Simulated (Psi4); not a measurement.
CHN, charge +1, doublet, geometry from GFN2-xTB (a state made from the parent by changing its charge; the spin is typed, not shown lowest). Base run: B3LYP/def2-SVP (Psi4).

Geometry (Å):
```xyz
3

C      0.0000     0.0000    -0.4831
N      0.0000     0.0000     0.6417
H      0.0000     0.0000    -1.5929
```
Charge +1, spin multiplicity 2.
Orbitals are unrestricted.
All else is at Psi4's defaults (density fitting).
Base energy -92.83927 Eh.

Variants of this job, named by their change:

```
change                        ΔE vs base (kcal/mol)  <S^2>  SCF cycles
----------------------------  ---------------------  -----  ----------
base                                          0.000  0.771           9
charge = 0; multiplicity = 1                 -319.9  0.000           8
charge = 1; multiplicity = 4                  182.9  3.755           8
charge = 2; multiplicity = 1                  611.9  0.000           9
charge = 2; multiplicity = 3                  559.9  2.014           9
charge = 3; multiplicity = 2                 1459.2  1.577          15
charge = 1; multiplicity = 6                  335.4  8.761           9
```

Open shells are given as the SCF converged; they aren't shown to be the lowest states, and a large step between rows can be another state.

All states are at the same geometry, so the differences are vertical. Another spin state of an ion may lie lower. Anions depend strongly on diffuse functions, and one that lies above the neutral species isn't bound at this level. A row whose <S^2> is well above S(S+1) is a mixture of spin states.
